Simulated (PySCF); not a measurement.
# C₃H₇NO₂: calculation and literature

Molfile (atoms numbered from 1):
```
C3H7NO2
     RDKit          3D

 13 12  0  0  0  0  0  0  0  0999 V2000
   -0.9877   -0.9516   -0.0550 C   0  0  0  0  0  0  0  0  0  0  0  0
   -0.2132    0.2994   -0.4215 C   0  0  0  0  0  0  0  0  0  0  0  0
    1.2880    0.0905   -0.4754 C   0  0  0  0  0  0  0  0  0  0  0  0
   -0.5077    1.3636    0.6103 N   0  0  0  0  0  0  0  0  0  0  0  0
   -1.0226    2.3854    0.2230 O   0  0  0  0  0  0  0  0  0  0  0  0
   -0.2029    1.1143    1.7538 O   0  0  0  0  0  0  0  0  0  0  0  0
   -0.6609   -1.3279    0.9246 H   0  0  0  0  0  0  0  0  0  0  0  0
   -2.0688   -0.7546   -0.0159 H   0  0  0  0  0  0  0  0  0  0  0  0
   -0.8077   -1.7295   -0.8106 H   0  0  0  0  0  0  0  0  0  0  0  0
   -0.5854    0.7370   -1.3566 H   0  0  0  0  0  0  0  0  0  0  0  0
    1.5269   -0.6620   -1.2403 H   0  0  0  0  0  0  0  0  0  0  0  0
    1.6582   -0.2641    0.4970 H   0  0  0  0  0  0  0  0  0  0  0  0
    1.8109    1.0223   -0.7354 H   0  0  0  0  0  0  0  0  0  0  0  0
  1  2  1  0
  2  3  1  0
  2  4  1  0
  4  5  2  0
  4  6  1  0
  1  7  1  0
  1  8  1  0
  1  9  1  0
  2 10  1  0
  3 11  1  0
  3 12  1  0
  3 13  1  0
M  CHG  2   4   1   6  -1
M  END
```

Measured values that the calculation should reproduce: δ ¹³C C2 78.8; C1/C3 20.8; δ ¹H H10 4.44; H7/H8/H9/H11/H12/H13 1.53 ppm (measured; solution, not stated per compound (mostly CDCl3 or CCl4); Pretsch, Buehlmann, Badertscher, Structure Determination of Organic Compounds, 4th ed. (2009)).

Method: PBE0-D3(BJ)/def2-SVP structure, GIAO PBE0/pcSseg-1 shieldings, in PySCF 2.14 (equivalent nuclei averaged, relativity neglected, in vacuum, single conformer).

Q: What does the calculation give, and how does it compare?

A: 
Reference values: measured (solution, not stated per compound (mostly CDCl3 or CCl4); Pretsch, Buehlmann, Badertscher, Structure Determination of Organic Compounds, 4th ed. (2009)).
| atoms | quantity | reference | computed | computed, scaled |
| --- | --- | --- | --- | --- |
| C2 | δ ¹³C | 78.8 | 80.2 | 76.9 |
| C1/C3 | δ ¹³C | 20.8 | 22.5 | 21.1 |
| H10 | δ ¹H | 4.44 | 4.16 | 4.16 |
| H7/H8/H9/H11/H12/H13 | δ ¹H | 1.53 | 1.45 | 1.58 |

Computed shifts are σ(ref) − σ with the named reference compound (TMS for H and C) calculated as an isolated molecule at the same level. The measured values may be among those fitted. Shieldings were converted by linear fits to measured shifts (mostly CDCl3, TMS scale, for H and C): ¹³C (scatter 1.9 ppm rms, 2.3 ppm with the 23 outliers that the fit left out); ¹H (scatter 0.21 ppm rms, 0.22 ppm with the 3 outliers that the fit left out). Occasional misses reach two or three times the rms, and more in compound classes unlike the fitted ones.

Q: How far are the unscaled ¹³C shifts from the references?

A: Mean signed difference +1.55 ppm, mean absolute 1.55 ppm over 2 comparisons; the largest is +1.7 ppm at C1/C3 (methyl carbon).

Q: How far are the unscaled ¹H shifts from the references?

A: Mean signed difference -0.18 ppm, mean absolute 0.18 ppm over 2 comparisons; the largest is -0.28 ppm at H10 (hydrogen on an sp3 CH bonded to N).

Cost: the PBE0/pcSseg-1 NMR shielding run behind this (13 atoms in its input) took 24 s on one thread (processor not recorded).
